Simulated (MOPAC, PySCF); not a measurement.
One ligand Y is varied and pulled off as a radical: Cd(Cl)1–Y. Gas-phase values, no solvent. One relaxed conformer stands for each flexible species; it need not be the lowest. Multiplicities are imposed; where one is given, others were not computed. Strings in code marks are SMILES.

Quantity: electronic energy of homolysis of the metal–ligand bond (relaxed doublet parts, no counterpoise, zero-point or spin–orbit term), in kcal/mol. Semi-empirical values (MOPAC) are differences of heats of formation.

Level 1: B3LYP/6-311+G** (LANL2DZ on Cd) // r2SCAN-D4/def2-SVP (PySCF)
Level 2: B3LYP/6-31G* (LANL2DZ on Cd) // r2SCAN-D4/def2-SVP (PySCF)
Level 3: PBE/6-31G* (LANL2DZ on Cd) // r2SCAN-D4/def2-SVP (PySCF)
Level 4: PM3 // r2SCAN-D4/def2-SVP (MOPAC)

```
species                     level 1  level 2  level 3  level 4
--------------------------  -------  -------  -------  -------
NH2: [Cd(Cl)(NH2)]             56.3     56.2     60.7     28.8
OH: [Cd(Cl)(OH)]               71.4     71.9     78.0     40.2
N(CH3)2: [Cd(Cl)(N(CH3)2)]     37.3     38.2     41.8     14.9
OCH3: [Cd(Cl)(OCH3)]           55.4     56.2     59.7     23.5
CH3: [Cd(Cl)(CH3)]             51.4     53.2     56.7     44.1
```
